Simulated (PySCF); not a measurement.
# MgCl: bond curves at several levels of theory

One job finds the state of MgCl, follows it along the bond with each method and fits the curves.

The runs use PySCF 2.14.0; Mg STO-3G, Cl STO-3G, no relativity.

### 1 Input

Settings of the job:

```json
{"atoms": "Mg, Cl", "charge": "0", "basis": "Mg STO-3G, Cl STO-3G", "Hamiltonian": "no relativity", "basis functions": "18", "electrons treated": "29", "masses in u": "23.9850, 34.9689", "levels": "PBE0, PBE, r²SCAN, B97-3, TPSS, BHandHLYP, HF, MP2, SCS-MP2, CCSD, CCSD(T)", "grid": "80 radial by 434 angular points", "occupations": "held fixed by the projection of orbital angular momentum", "dissociation limit": "Mg + Cl, each in its ground configuration", "starting distance in angstrom": "2.325", "values of 2S to try": "1, 3"}
```

The run is started by

```console
$ OMP_NUM_THREADS=1 python dia.py task.json out
```

The job searches for the state first and then visits each distance with every level. Its results follow level by level.

### 2 State search with unrestricted PBE0

At the starting distance of 2.325 Å the search finds these solutions (others can lie among them):

| 2Ms+1 | unpaired | term | E (eV) | ⟨S²⟩ | ⟨Lz²⟩ | μ (D) |
| --- | --- | --- | --- | --- | --- | --- |
| 2 | σ ↑ | ²Σ⁺ | 0.00 | 0.75 | 0.00 | -6.56 |

1 of 7 solutions are listed, lowest first. Solutions whose top level lies above zero are left out, so the zero of the table need not be the lowest of all.

A term symbol stands only where ⟨S²⟩ and ⟨Lz²⟩ are near those of a pure state. A positive dipole means Mg(−)Cl(+).

Followed over a short scan are these candidates:

| 2Ms+1 | unpaired | R at minimum (Å) | energy at minimum (eV) |
| --- | --- | --- | --- |
| 2 | σ ↑ | 2.17 | 0.00 |

The search made 7 SCF attempts at the starting distance; with the short scans it took 1.3 s of wall time (1 thread, shared host).

### 3 The PBE0 curve of the lowest state

State followed: ²Σ⁺ (doublet), unpaired electrons σ ↑. The scan is laid around 2.173 Å.

The SCF at the reference distance, 2.173 Å, printed:

```text
******** <class 'pyscf.dft.uks_symm.SymAdaptedUKS'> ********
method = SymAdaptedUKS
initial guess = minao
damping factor = 0
level_shift factor = 0
DIIS = <class 'pyscf.scf.diis.CDIIS'>
diis_start_cycle = 1
diis_space = 10
diis_damp = 0
SCF conv_tol = 1e-09
SCF conv_tol_grad = None
SCF max_cycles = 60
direct_scf = False
max_memory 909 MB (current use 225 MB)
number electrons alpha = 15  beta = 14
XC library pyscf.dft.libxc version 7.0.0
    S. Lehtola, C. Steigemann, M. J.T. Oliveira, and M. A.L. Marques.,  SoftwareX 7, 1–5 (2018)
XC functionals = PBE0
    C. Adamo and V. Barone.,  J. Chem. Phys. 110, 6158 (1999)
    M. Ernzerhof and G. E. Scuseria.,  J. Chem. Phys. 110, 5029 (1999)
small_rho_cutoff = 0
Overwritten attributes  get_occ get_j get_jk get_hcore get_k  of <class 'pyscf.dft.uks_symm.SymAdaptedUKS'>
Set gradient conv threshold to 3.16228e-05
init E= -652.538707867186
cycle= 1 E= -652.538496984525  delta_E= 0.000211  |g|= 0.00161  |ddm|= 0.0149
cycle= 2 E= -652.538499270454  delta_E= -2.29e-06  |g|= 0.000818  |ddm|= 0.0057
cycle= 3 E= -652.538499749772  delta_E= -4.79e-07  |g|= 4.36e-05  |ddm|= 0.00148
cycle= 4 E= -652.538499753011  delta_E= -3.24e-09  |g|= 9.4e-06  |ddm|= 0.000147
cycle= 5 E= -652.53849975323  delta_E= -2.19e-10  |g|= 2.35e-06  |ddm|= 4.67e-05
Extra cycle  E= -652.538499753238  delta_E= -8.41e-12  |g|= 8.24e-07  |ddm|= 8.33e-06
converged SCF energy = -652.538499753238  <S^2> = 0.7505275  2S+1 = 2.0005274
```

The curve and what changes along it:

| R (Å) | E (eV) | μ (D) | Mulliken charge of Mg (e) | Mayer bond order | ⟨S²⟩ | HOMO (eV) | LUMO (eV) |
| --- | --- | --- | --- | --- | --- | --- | --- |
| 1.8688 | 1.0601 | -4.49 | 0.61 | 0.70 | 0.75 | -0.24 | 4.06 |
| 1.9557 | 0.4692 | -4.85 | 0.61 | 0.69 | 0.75 | -0.47 | 3.77 |
| 2.0426 | 0.1444 | -5.23 | 0.61 | 0.68 | 0.75 | -0.69 | 3.47 |
| 2.1078 | 0.0301 | -5.53 | 0.61 | 0.67 | 0.75 | -0.86 | 3.25 |
| 2.1730 | 0.0000 | -5.84 | 0.62 | 0.66 | 0.75 | -1.02 | 3.03 |
| 2.2382 | 0.0352 | -6.15 | 0.62 | 0.65 | 0.75 | -1.18 | 2.80 |
| 2.3251 | 0.1581 | -6.57 | 0.63 | 0.63 | 0.75 | -1.38 | 2.51 |
| 2.4338 | 0.3963 | -7.08 | 0.64 | 0.60 | 0.75 | -1.60 | 2.16 |
| 2.5641 | 0.7545 | -7.68 | 0.65 | 0.57 | 0.75 | -1.84 | 1.76 |
| 2.7380 | 1.2804 | -8.39 | 0.66 | 0.54 | 0.75 | -2.08 | 1.29 |

Constants from the curve: Re = 2.168 Å, ωe = 546 cm⁻¹, ωexe = 1.84 cm⁻¹, αe = 0.00129 cm⁻¹, Be = 0.2522 cm⁻¹, De = 5.49 eV, μ = -5.81 D.

Orbitals nearest the gap at 2.173 Å:

| spin | orbital | ε (eV) | filled | made of |
| --- | --- | --- | --- | --- |
| α | σ | -17.16 | yes | Cl s 96 % |
| β | σ | -17.01 | yes | Cl s 96 % |
| α | σ | -5.77 | yes | Cl p 74 %, Mg s 21 % |
| β | σ | -5.33 | yes | Cl p 79 %, Mg s 14 % |
| α | π | -4.11 | yes | Cl p 98 % |
| α | π | -4.11 | yes | Cl p 98 % |
| β | π | -4.06 | yes | Cl p 98 % |
| β | π | -4.06 | yes | Cl p 98 % |
| α | σ | -1.02 | yes | Mg s 69 %, Mg p 16 %, Cl p 14 % |
| β | σ | 3.03 | no | Mg s 80 %, Cl p 10 %, Mg p 10 % |
| α | π | 7.91 | no | Mg p 98 % |
| α | π | 7.91 | no | Mg p 98 % |
| β | π | 9.30 | no | Mg p 98 % |

Polarisability there: 17.7 bohr³ along the bond, 9.3 across it.

### 4 Fields at the reference distance

The fields below are evaluated on a grid from the run's orbitals.

Frontier orbitals at PBE0 (alpha spin), with the share of their density that lies nearest to each atom:

| orbital | energy (eV) | lies on |
| --- | --- | --- |
| HOMO | -1.02 | Mg1 87 %, Cl2 13 % |
| LUMO | 7.91 | Mg1 96 % |

ELF in a plane through or near 2 of the atoms.

Ten even steps from '0' (0.00) to '9' (0.99):
```
0000000000000000000000000000
0000000000000000000000000000
0000001344210000000000000000
0000157888630001233321000000
0001379998741002455542000000
0006899998752125788875200000
0049999974222258889887521000
0179999622211378877888632000
0289999348861387221488742000
0299998387771385168278753000
0299998387781385168278743000
0289999348861387211388742000
0179999622211378877888632000
0049999974222258899987521000
0006899998752125788875200000
0001379998741002455542000000
0000157888630001233321000000
0000001344210000000000000000
0000000000000000000000000000
0000000000000000000000000000
```
The map spans 7.4 Å across and 5.2 Å up, centred on the molecule. Atoms in the plane (x, y in Å): Mg1 (-1.1, 0.0), Cl2 (1.1, 0.0).

log10 of the density (e/Å³) in the same plane.

Values, 10 rows by 14 columns:
```
-4.0 -4.0 -4.0 -4.0 -3.8 -3.8 -4.0 -4.0 -4.0 -4.0 -4.0 -4.0 -4.0 -4.0
-4.0 -4.0 -3.5 -2.8 -2.5 -2.6 -2.7 -2.8 -2.5 -2.4 -2.7 -3.5 -4.0 -4.0
-4.0 -3.4 -2.7 -2.0 -1.7 -1.7 -1.9 -1.8 -1.4 -1.3 -1.6 -2.4 -3.3 -4.0
-3.9 -2.7 -2.0 -1.2 -0.8 -0.9 -1.1 -0.8 -0.2 -0.1 -0.5 -1.4 -2.3 -3.8
-3.6 -2.3 -1.5 -0.7  0.4  0.9 -0.3 -0.2  0.4  1.0  0.1 -0.8 -1.8 -3.3
-3.5 -2.2 -1.5 -0.6  0.9  2.1 -0.1 -0.1  0.9  2.8  0.2 -0.7 -1.7 -3.3
-3.7 -2.5 -1.7 -0.9 -0.4 -0.2 -0.7 -0.4  0.1  0.2 -0.1 -1.1 -2.0 -3.5
-4.0 -3.0 -2.3 -1.6 -1.3 -1.3 -1.5 -1.2 -0.8 -0.7 -1.0 -1.9 -2.7 -4.0
-4.0 -3.6 -2.9 -2.3 -2.0 -2.0 -2.1 -2.1 -1.7 -1.6 -1.9 -2.7 -3.6 -4.0
-4.0 -4.0 -4.0 -3.4 -3.1 -3.1 -3.3 -3.4 -3.2 -3.2 -3.5 -4.0 -4.0 -4.0
```
The map spans 7.4 Å across and 5.2 Å up, centred on the molecule. Atoms in the plane (x, y in Å): Mg1 (-1.1, 0.0), Cl2 (1.1, 0.0).

On the surface of density 0.002 e/bohr³ the electrostatic potential runs from -2.45 V near Cl2 to 2.62 V near Mg1.

The spin density lies nearest to Mg1 91 %, Cl2 9 %.

### 5 PBE

The SCF at the reference distance, 2.173 Å, printed:

```text
******** <class 'pyscf.dft.uks_symm.SymAdaptedUKS'> ********
method = SymAdaptedUKS
initial guess = minao
damping factor = 0
level_shift factor = 0
DIIS = <class 'pyscf.scf.diis.CDIIS'>
diis_start_cycle = 1
diis_space = 10
diis_damp = 0
SCF conv_tol = 1e-09
SCF conv_tol_grad = None
SCF max_cycles = 60
direct_scf = False
max_memory 909 MB (current use 226 MB)
number electrons alpha = 15  beta = 14
XC library pyscf.dft.libxc version 7.0.0
    S. Lehtola, C. Steigemann, M. J.T. Oliveira, and M. A.L. Marques.,  SoftwareX 7, 1–5 (2018)
XC functionals = PBE
    J. P. Perdew, K. Burke, and M. Ernzerhof.,  Phys. Rev. Lett. 77, 3865 (1996)
    J. P. Perdew, K. Burke, and M. Ernzerhof.,  Phys. Rev. Lett. 78, 1396 (1997)
    J. P. Perdew, K. Burke, and M. Ernzerhof.,  Phys. Rev. Lett. 77, 3865 (1996)
    J. P. Perdew, K. Burke, and M. Ernzerhof.,  Phys. Rev. Lett. 78, 1396 (1997)
small_rho_cutoff = 0
Set gradient conv threshold to 3.16228e-05
init E= -652.429268088994
cycle= 1 E= -652.429993108901  delta_E= -0.000725  |g|= 0.0132  |ddm|= 0.0965
cycle= 2 E= -652.430095456401  delta_E= -0.000102  |g|= 0.00709  |ddm|= 0.0552
cycle= 3 E= -652.430168193982  delta_E= -7.27e-05  |g|= 0.00228  |ddm|= 0.0273
cycle= 4 E= -652.430171940449  delta_E= -3.75e-06  |g|= 1.14e-05  |ddm|= 0.00437
cycle= 5 E= -652.43017194068  delta_E= -2.31e-10  |g|= 8.49e-07  |ddm|= 4.9e-05
Extra cycle  E= -652.430171940681  delta_E= -1.36e-12  |g|= 1.39e-07  |ddm|= 3.56e-06
converged SCF energy = -652.430171940681  <S^2> = 0.7504678  2S+1 = 2.0004677
```

Re = 2.179 Å, ωe = 530 cm⁻¹, ωexe = 1.97 cm⁻¹, αe = 0.00136 cm⁻¹, Be = 0.2495 cm⁻¹, De = 5.43 eV, μ = -5.61 D. 1.9 s of CPU time for 12 points, integrals apart.

### 6 r²SCAN (meta-GGA)

Output of the SCF at 2.173 Å:

```text
******** <class 'pyscf.dft.uks_symm.SymAdaptedUKS'> ********
method = SymAdaptedUKS
initial guess = minao
damping factor = 0
level_shift factor = 0
DIIS = <class 'pyscf.scf.diis.CDIIS'>
diis_start_cycle = 1
diis_space = 10
diis_damp = 0
SCF conv_tol = 1e-09
SCF conv_tol_grad = None
SCF max_cycles = 60
direct_scf = False
max_memory 909 MB (current use 227 MB)
number electrons alpha = 15  beta = 14
XC library pyscf.dft.libxc version 7.0.0
    S. Lehtola, C. Steigemann, M. J.T. Oliveira, and M. A.L. Marques.,  SoftwareX 7, 1–5 (2018)
XC functionals = R2SCAN
    J. W. Furness, A. D. Kaplan, J. Ning, J. P. Perdew, and J. Sun.,  J. Phys. Chem. Lett. 11, 8208-8215 (2020)
    J. W. Furness, A. D. Kaplan, J. Ning, J. P. Perdew, and J. Sun.,  J. Phys. Chem. Lett. 11, 9248-9248 (2020)
    J. W. Furness, A. D. Kaplan, J. Ning, J. P. Perdew, and J. Sun.,  J. Phys. Chem. Lett. 11, 8208-8215 (2020)
    J. W. Furness, A. D. Kaplan, J. Ning, J. P. Perdew, and J. Sun.,  J. Phys. Chem. Lett. 11, 9248-9248 (2020)
small_rho_cutoff = 0
Set gradient conv threshold to 3.16228e-05
init E= -652.738281464164
cycle= 1 E= -652.738460533053  delta_E= -0.000179  |g|= 0.00171  |ddm|= 0.036
cycle= 2 E= -652.738463141563  delta_E= -2.61e-06  |g|= 0.00053  |ddm|= 0.00388
cycle= 3 E= -652.738463304638  delta_E= -1.63e-07  |g|= 0.000153  |ddm|= 0.000897
cycle= 4 E= -652.738463322801  delta_E= -1.82e-08  |g|= 2.95e-05  |ddm|= 0.000376
cycle= 5 E= -652.7384633239  delta_E= -1.1e-09  |g|= 2.8e-06  |ddm|= 9.29e-05
cycle= 6 E= -652.738463323911  delta_E= -1.09e-11  |g|= 4.57e-08  |ddm|= 8.51e-06
Extra cycle  E= -652.738463323911  delta_E=    0  |g|= 2.31e-08  |ddm|= 1.95e-07
converged SCF energy = -652.738463323911  <S^2> = 0.75106758  2S+1 = 2.0010673
```

Re = 2.167 Å, ωe = 548 cm⁻¹, ωexe = 1.89 cm⁻¹, αe = 0.00131 cm⁻¹, Be = 0.2523 cm⁻¹, De = 5.75 eV, μ = -5.81 D.

### 7 B97-3 (global hybrid GGA)

Output of the SCF at 2.173 Å:

```text
******** <class 'pyscf.dft.uks_symm.SymAdaptedUKS'> ********
method = SymAdaptedUKS
initial guess = minao
damping factor = 0
level_shift factor = 0
DIIS = <class 'pyscf.scf.diis.CDIIS'>
diis_start_cycle = 1
diis_space = 10
diis_damp = 0
SCF conv_tol = 1e-09
SCF conv_tol_grad = None
SCF max_cycles = 60
direct_scf = False
max_memory 909 MB (current use 232 MB)
number electrons alpha = 15  beta = 14
XC library pyscf.dft.libxc version 7.0.0
    S. Lehtola, C. Steigemann, M. J.T. Oliveira, and M. A.L. Marques.,  SoftwareX 7, 1–5 (2018)
XC functionals = HYB_GGA_XC_B97_3
    T. W. Keal and D. J. Tozer.,  J. Chem. Phys. 123, 121103 (2005)
small_rho_cutoff = 0
Set gradient conv threshold to 3.16228e-05
init E= -652.735659817952
cycle= 1 E= -652.735885323037  delta_E= -0.000226  |g|= 0.00265  |ddm|= 0.0455
cycle= 2 E= -652.735894069683  delta_E= -8.75e-06  |g|= 0.00104  |ddm|= 0.0105
cycle= 3 E= -652.735895607518  delta_E= -1.54e-06  |g|= 0.000237  |ddm|= 0.00354
cycle= 4 E= -652.735895662098  delta_E= -5.46e-08  |g|= 4.79e-05  |ddm|= 0.00052
cycle= 5 E= -652.735895665435  delta_E= -3.34e-09  |g|= 2.47e-06  |ddm|= 0.000167
cycle= 6 E= -652.735895665443  delta_E= -7.84e-12  |g|= 8.48e-08  |ddm|= 8.2e-06
Extra cycle  E= -652.735895665444  delta_E= -3.41e-13  |g|= 1.4e-08  |ddm|= 3.25e-07
converged SCF energy = -652.735895665444  <S^2> = 0.75026519  2S+1 = 2.0002652
```

Re = 2.177 Å, ωe = 536 cm⁻¹, ωexe = 1.95 cm⁻¹, αe = 0.00134 cm⁻¹, Be = 0.2499 cm⁻¹, De = 5.34 eV, μ = -5.77 D.

### 8 TPSS

The SCF at the reference distance, 2.173 Å, printed:

```text
******** <class 'pyscf.dft.uks_symm.SymAdaptedUKS'> ********
method = SymAdaptedUKS
initial guess = minao
damping factor = 0
level_shift factor = 0
DIIS = <class 'pyscf.scf.diis.CDIIS'>
diis_start_cycle = 1
diis_space = 10
diis_damp = 0
SCF conv_tol = 1e-09
SCF conv_tol_grad = None
SCF max_cycles = 60
direct_scf = False
max_memory 909 MB (current use 232 MB)
number electrons alpha = 15  beta = 14
XC library pyscf.dft.libxc version 7.0.0
    S. Lehtola, C. Steigemann, M. J.T. Oliveira, and M. A.L. Marques.,  SoftwareX 7, 1–5 (2018)
XC functionals = TPSS
    J. Tao, J. P. Perdew, V. N. Staroverov, and G. E. Scuseria.,  Phys. Rev. Lett. 91, 146401 (2003)
    J. P. Perdew, J. Tao, V. N. Staroverov, and G. E. Scuseria.,  J. Chem. Phys. 120, 6898 (2004)
    J. Tao, J. P. Perdew, V. N. Staroverov, and G. E. Scuseria.,  Phys. Rev. Lett. 91, 146401 (2003)
    J. P. Perdew, J. Tao, V. N. Staroverov, and G. E. Scuseria.,  J. Chem. Phys. 120, 6898 (2004)
small_rho_cutoff = 0
Set gradient conv threshold to 3.16228e-05
init E= -652.792686933511
cycle= 1 E= -652.793035944593  delta_E= -0.000349  |g|= 0.00821  |ddm|= 0.0675
cycle= 2 E= -652.793082766249  delta_E= -4.68e-05  |g|= 0.00455  |ddm|= 0.0375
cycle= 3 E= -652.793113775079  delta_E= -3.1e-05  |g|= 0.00129  |ddm|= 0.0172
cycle= 4 E= -652.793114876843  delta_E= -1.1e-06  |g|= 1.68e-05  |ddm|= 0.00232
cycle= 5 E= -652.793114877179  delta_E= -3.36e-10  |g|= 5.31e-07  |ddm|= 4.78e-05
Extra cycle  E= -652.793114877179  delta_E= -1.14e-13  |g|= 1.99e-07  |ddm|= 2.37e-06
converged SCF energy = -652.793114877179  <S^2> = 0.75057486  2S+1 = 2.0005748
```

Re = 2.177 Å, ωe = 535 cm⁻¹, ωexe = 1.91 cm⁻¹, αe = 0.00132 cm⁻¹, Be = 0.2499 cm⁻¹, De = 5.52 eV, μ = -5.67 D. 3.1 s of CPU time for 12 points, integrals apart.

### 9 BHandHLYP (global hybrid GGA)

Log of the SCF at 2.173 Å:

```text
******** <class 'pyscf.dft.uks_symm.SymAdaptedUKS'> ********
method = SymAdaptedUKS
initial guess = minao
damping factor = 0
level_shift factor = 0
DIIS = <class 'pyscf.scf.diis.CDIIS'>
diis_start_cycle = 1
diis_space = 10
diis_damp = 0
SCF conv_tol = 1e-09
SCF conv_tol_grad = None
SCF max_cycles = 60
direct_scf = False
max_memory 909 MB (current use 232 MB)
number electrons alpha = 15  beta = 14
XC library pyscf.dft.libxc version 7.0.0
    S. Lehtola, C. Steigemann, M. J.T. Oliveira, and M. A.L. Marques.,  SoftwareX 7, 1–5 (2018)
XC functionals = BHANDHLYP
    A. D. Becke.,  J. Chem. Phys. 98, 1372 (1993)
    Defined through Gaussian implementation.
small_rho_cutoff = 0
Set gradient conv threshold to 3.16228e-05
init E= -652.801042760962
cycle= 1 E= -652.80147503576  delta_E= -0.000432  |g|= 0.00408  |ddm|= 0.0406
cycle= 2 E= -652.801484221086  delta_E= -9.19e-06  |g|= 0.000821  |ddm|= 0.00599
cycle= 3 E= -652.801484635833  delta_E= -4.15e-07  |g|= 0.000158  |ddm|= 0.00121
cycle= 4 E= -652.80148467321  delta_E= -3.74e-08  |g|= 2.59e-05  |ddm|= 0.00053
cycle= 5 E= -652.801484674094  delta_E= -8.85e-10  |g|= 3.86e-06  |ddm|= 8.37e-05
Extra cycle  E= -652.801484674124  delta_E= -2.97e-11  |g|= 1.3e-06  |ddm|= 1.28e-05
converged SCF energy = -652.801484674124  <S^2> = 0.75062053  2S+1 = 2.0006204
```

Re = 2.165 Å, ωe = 552 cm⁻¹, ωexe = 1.79 cm⁻¹, αe = 0.00126 cm⁻¹, Be = 0.2528 cm⁻¹, De = 5.27 eV, μ = -5.94 D. 1.7 s of CPU time for 12 points, integrals apart.

### 10 UHF (mean field)

Log of the SCF at 2.173 Å:

```text
******** <class 'pyscf.scf.uhf_symm.SymAdaptedUHF'> ********
method = SymAdaptedUHF
initial guess = minao
damping factor = 0
level_shift factor = 0
DIIS = <class 'pyscf.scf.diis.CDIIS'>
diis_start_cycle = 1
diis_space = 10
diis_damp = 0
SCF conv_tol = 1e-09
SCF conv_tol_grad = None
SCF max_cycles = 60
direct_scf = False
max_memory 909 MB (current use 232 MB)
number electrons alpha = 15  beta = 14
Overwritten attributes  get_occ get_j get_jk get_hcore get_k  of <class 'pyscf.scf.uhf_symm.SymAdaptedUHF'>
Set gradient conv threshold to 3.16228e-05
init E= -651.737060929307
cycle= 1 E= -651.742178439343  delta_E= -0.00512  |g|= 0.0113  |ddm|= 0.118
cycle= 2 E= -651.742409399085  delta_E= -0.000231  |g|= 0.0044  |ddm|= 0.0321
cycle= 3 E= -651.742453068188  delta_E= -4.37e-05  |g|= 0.00113  |ddm|= 0.0185
cycle= 4 E= -651.742455921251  delta_E= -2.85e-06  |g|= 0.00032  |ddm|= 0.00504
cycle= 5 E= -651.742456127846  delta_E= -2.07e-07  |g|= 7.27e-05  |ddm|= 0.00131
cycle= 6 E= -651.742456138688  delta_E= -1.08e-08  |g|= 1.05e-05  |ddm|= 0.000299
cycle= 7 E= -651.742456138931  delta_E= -2.43e-10  |g|= 8.67e-07  |ddm|= 4.8e-05
Extra cycle  E= -651.742456138932  delta_E= -9.09e-13  |g|= 3.17e-07  |ddm|= 1.96e-06
converged SCF energy = -651.742456138932  <S^2> = 0.7508711  2S+1 = 2.0008709
```

Re = 2.166 Å, ωe = 565 cm⁻¹, ωexe = 1.69 cm⁻¹, αe = 0.00118 cm⁻¹, Be = 0.2525 cm⁻¹, De = 5.25 eV, μ = -6.23 D. 0.14 s of CPU time for 12 points, integrals apart.

### 11 MP2 and coupled cluster

Reference: UHF; core orbitals frozen: 6.

Log of the coupled-cluster run at 2.173 Å:

```text
******** <class 'pyscf.cc.uccsd.UCCSD'> ********
CC2 = 0
CCSD nocc = (np.int64(9), np.int64(8)), nmo = (12, 12)
frozen orbitals [[0, 1, 2, 3, 4, 5], [0, 1, 2, 3, 4, 5]]
max_cycle = 80
direct = 0
conv_tol = 1e-07
conv_tol_normt = 1e-05
diis_space = 8
diis_start_cycle = 0
diis_start_energy_diff = 1e+09
max_memory 909 MB (current use 232 MB)
Init t2, MP2 energy = -0.0226818392746691
Init E_corr(UCCSD) = -0.0226818392747899
cycle = 1  E_corr(UCCSD) = -0.0234630550163541  dE = -0.000781215742  norm(t1,t2) = 0.0260052
cycle = 2  E_corr(UCCSD) = -0.0244030875682465  dE = -0.000940032552  norm(t1,t2) = 0.0112315
cycle = 3  E_corr(UCCSD) = -0.0249031314999289  dE = -0.000500043932  norm(t1,t2) = 0.00627347
cycle = 4  E_corr(UCCSD) = -0.0249478394971551  dE = -4.47079972e-05  norm(t1,t2) = 0.00138844
cycle = 5  E_corr(UCCSD) = -0.0249319341537498  dE = 1.59053434e-05  norm(t1,t2) = 0.000582635
cycle = 6  E_corr(UCCSD) = -0.0249343991242297  dE = -2.46497048e-06  norm(t1,t2) = 0.000105248
cycle = 7  E_corr(UCCSD) = -0.0249361744327765  dE = -1.77530855e-06  norm(t1,t2) = 3.2618e-05
cycle = 8  E_corr(UCCSD) = -0.0249357499901403  dE = 4.24442636e-07  norm(t1,t2) = 1.17499e-05
cycle = 9  E_corr(UCCSD) = -0.0249357715639721  dE = -2.15738318e-08  norm(t1,t2) = 2.07499e-06
UCCSD converged
E(UCCSD) = -651.7673919104958  E_corr = -0.02493577156397209
UCCSD(T) correction = -0.000990174898145219
```

Correlation energy (eV) along the bond:

| R (Å) | MP2 | SCS-MP2 | CCSD | CCSD(T) | T1 |
| --- | --- | --- | --- | --- | --- |
| 1.869 | -0.638 | -0.618 | n/a | n/a | n/a |
| 1.956 | -0.633 | -0.615 | -0.694 | -0.721 | 0.006 |
| 2.043 | -0.627 | -0.611 | -0.688 | -0.715 | 0.006 |
| 2.108 | -0.622 | -0.607 | -0.683 | -0.710 | 0.007 |
| 2.173 | -0.617 | -0.604 | -0.679 | -0.705 | 0.007 |
| 2.238 | -0.612 | -0.600 | -0.674 | -0.701 | 0.007 |
| 2.325 | -0.606 | -0.595 | -0.668 | -0.694 | 0.008 |
| 2.434 | -0.597 | -0.589 | -0.661 | -0.687 | 0.009 |
| 2.564 | -0.588 | -0.580 | -0.652 | -0.677 | 0.010 |
| 2.738 | -0.574 | -0.568 | n/a | n/a | n/a |

UHF-MP2: Re = 2.162 Å, ωe = 570 cm⁻¹, ωexe = 1.68 cm⁻¹, αe = 0.00118 cm⁻¹, Be = 0.2536 cm⁻¹.

UHF-SCS-MP2: Re = 2.163 Å, ωe = 569 cm⁻¹, ωexe = 1.67 cm⁻¹, αe = 0.00117 cm⁻¹, Be = 0.2533 cm⁻¹, De = 4.74 eV.

UHF-CCSD: Re = 2.162 Å, ωe = 570 cm⁻¹, ωexe = 1.67 cm⁻¹, αe = 0.00117 cm⁻¹, Be = 0.2535 cm⁻¹.

UHF-CCSD(T): Re = 2.162 Å, ωe = 570 cm⁻¹, ωexe = 1.67 cm⁻¹, αe = 0.00117 cm⁻¹, Be = 0.2536 cm⁻¹.

### 12 All curves

Energy (eV) from each level's lowest point:

| R (Å) | UHF | UHF-MP2 | UHF-SCS-MP2 | UHF-CCSD | UHF-CCSD(T) | PBE | TPSS | r²SCAN | PBE0 | B97-3 | BHandHLYP |
| --- | --- | --- | --- | --- | --- | --- | --- | --- | --- | --- | --- |
| 1.869 | 1.104 | 1.083 | 1.090 | n/a | n/a | 1.104 | 1.103 | 1.068 | 1.060 | 1.107 | 1.056 |
| 1.956 | 0.489 | 0.473 | 0.478 | 0.474 | 0.473 | 0.502 | 0.501 | 0.472 | 0.469 | 0.502 | 0.464 |
| 2.043 | 0.149 | 0.140 | 0.143 | 0.140 | 0.140 | 0.165 | 0.163 | 0.145 | 0.144 | 0.164 | 0.140 |
| 2.108 | 0.030 | 0.025 | 0.027 | 0.026 | 0.025 | 0.041 | 0.040 | 0.030 | 0.030 | 0.040 | 0.028 |
| 2.173 | 0.000 | 0.000 | 0.000 | 0.000 | 0.000 | 0.000 | 0.000 | 0.000 | 0.000 | 0.000 | 0.000 |
| 2.238 | 0.039 | 0.044 | 0.043 | 0.044 | 0.044 | 0.023 | 0.025 | 0.036 | 0.035 | 0.025 | 0.038 |
| 2.325 | 0.173 | 0.185 | 0.182 | 0.184 | 0.185 | 0.129 | 0.135 | 0.159 | 0.158 | 0.135 | 0.167 |
| 2.434 | 0.434 | 0.453 | 0.449 | 0.452 | 0.452 | 0.344 | 0.356 | 0.398 | 0.396 | 0.356 | 0.413 |
| 2.564 | 0.827 | 0.857 | 0.851 | 0.854 | 0.855 | 0.670 | 0.692 | 0.756 | 0.754 | 0.691 | 0.783 |
| 2.738 | 1.413 | 1.456 | 1.449 | n/a | n/a | 1.149 | 1.186 | 1.282 | 1.280 | 1.186 | 1.329 |

### 13 Results

Lowest PBE0 solution found, without spin–orbit coupling: ²Σ⁺ (doublet), unpaired electrons σ ↑.

| level | Re (Å) | ωe (cm⁻¹) | De (eV) | μ (D) |
| --- | --- | --- | --- | --- |
| UHF | 2.166 | 565 | 5.25 | -6.23 |
| UHF-MP2 | 2.162 | 570 | n/a | n/a |
| UHF-SCS-MP2 | 2.163 | 569 | 4.74 | n/a |
| UHF-CCSD | 2.162 | 570 | n/a | n/a |
| UHF-CCSD(T) | 2.162 | 570 | n/a | n/a |
| PBE | 2.179 | 530 | 5.43 | -5.61 |
| TPSS | 2.177 | 535 | 5.52 | -5.67 |
| r²SCAN | 2.167 | 548 | 5.75 | -5.81 |
| PBE0 | 2.168 | 546 | 5.49 | -5.81 |
| B97-3 | 2.177 | 536 | 5.34 | -5.77 |
| BHandHLYP | 2.165 | 552 | 5.27 | -5.94 |

De is counted to Mg + Cl in their ground configurations. A positive dipole means Mg(−)Cl(+).

Time per point (s) on 1 thread, shared host (CPU time, shared integrals of 0.012 s apart; correlated levels include their reference; CCSD comes with the CCSD(T) run); the times are rough: UHF 0.012, UHF-MP2 0.017, UHF-SCS-MP2 0.017, UHF-CCSD(T) 0.1, PBE 0.16, TPSS 0.25, r²SCAN 0.22, PBE0 0.27, B97-3 0.14, BHandHLYP 0.14.

Bond lengths run from 2.162 Å (UHF-MP2) to 2.179 Å (PBE). Among the levels with a De in the table, it runs from 4.74 eV (UHF-SCS-MP2) to 5.75 eV (r²SCAN).

Correlated steps freeze 6 core orbitals. The basis is very small, so these numbers show the basis as much as the molecule.
